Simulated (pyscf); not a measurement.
`[NH2][NH][GeH3]` → `[NH2][NH2]` + `[GeH2]` [singlet], a 1,1-elimination (singlet surface; Ge–N, Ge–H broken, H–N formed). Structures and frequencies: ωB97X-D3(BJ)/def2-SVP in PySCF. MP2 and CC: frozen core, UHF for open shells. ΔMP2 is the change of the MP2 total energy from the triple- to the quadruple-zeta basis. Energies in kcal/mol from the reactant's lowest minimum found.

Small-basis levels: PySCF, no dispersion term, spherical d functions. AM1 to PM7: differences of heats of formation from MOPAC, which are fitted to 298 K values and so differ in kind from electronic energies by zero-point and thermal terms. 

```csv
level,barrier,reaction energy
HF/STO-3G,99.3,+78.8
MP2/6-31G*+LANL2DZ,59.3,+39.0
PBE/6-31G*+LANL2DZ,46.5,+37.7
B3LYP/STO-3G,67.9,+93.6
B3LYP/LANL2DZ,53.4,+38.4
AM1,___,+44.1
PM3,___,+55.7
CCSD(T)/def2-TZVPP + ΔMP2(QZVPP),___,+39.4
```

What belongs in the gaps?


- AM1, barrier: 43.9
- PM3, barrier: 53.7
- CCSD(T)/def2-TZVPP + ΔMP2(QZVPP), barrier: 56.6

Against the last row the barrier runs from -12.7 (AM1) to +42.7 kcal/mol (HF/STO-3G). At B3LYP/STO-3G, AM1, PM3 this geometry lies under one side, so the entry may be no barrier of that level: it is a single point on another level's saddle. CCSD(T)/def2-TZVPP + ΔMP2(QZVPP) has limits of its own. On the product side the descent ends in an adduct with a Ge–N contact, 29.9 kcal/mol under the separated species and 47.9 kcal/mol under the saddle at ωB97X-D3(BJ)/def2-TZVP. What is counted as broken (Ge–N) persists as a longer contact in the product adduct; parting that adduct is a step of its own. At ωB97X-D3(BJ)/def2-TZVP the barrier from the zero used here is 59.9 kcal/mol. H₂N–NH–GeH₃ lies 44.8 kcal/mol over its isomer H₂N–GeH₂–NH₂ (electronic energy, ωB97M-D3(BJ)/def2-TZVP). One saddle was located; it need not be the lowest between these sides. The CCSD(T) − MP2 part came from the unnamed code, without density fitting, on the same reference. The frozen core leaves the outer d or s,p core shells of the metals and heavy elements correlated in the MP2 and CC values, and def2-TZVPP describes them poorly, which can shift differences by a few kcal/mol. In the def2 sets elements up to Kr have no core potential.
